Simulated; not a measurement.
input.yaml

```yaml
crystal:
  periodic: [false, false, false]
  atoms:
    - { symbol: Si, position_ang: [0.0, 0.0, 0.0] }
    - { symbol: H, position_ang: [0.0, 0.0, 1.81] }
    - { symbol: H, position_ang: [1.3768, 0.0, -0.4862] }
    - { symbol: H, position_ang: [-0.6877, 1.1914, -0.4862] }
    - { symbol: H, position_ang: [-0.6877, -1.1914, -0.4862] }
    - { symbol: Cl, position_ang: [-2.306, 0.0, 0.7662] }
    - { symbol: H, position_ang: [-0.9541, 0.0, 1.8716] }
basis:
  gaussian: { orbitals: cc-pVDZ }
hamiltonian:
  xc: b3lyp
  dispersion: d4
relax:
  f_tol: 0.15
  max_steps: 25
  restrain:
    - { distance: [0, 5], at: 2.13, k: 30.0 }
    - { distance: [6, 1], at: 0.66, k: 30.0 }
    - { distance: [0, 1], at: 2.66, k: 30.0 }
    - { distance: [6, 5], at: 2.57, k: 30.0 }
```

Run as:

```bash
$ dft run input.yaml --threads 1 --pin off --max-ram 2048MiB --backend cpu --events-out ev --progress --plain --runs-dir out
```

Hardware: 1 thread of Intel(R) Xeon(R) 6975P-C (Granite Rapids), with other jobs on the host.

Roughly how long does this run take, and how much memory?

9.9 s, with a peak of 0.13 GiB, for 9 ionic steps.
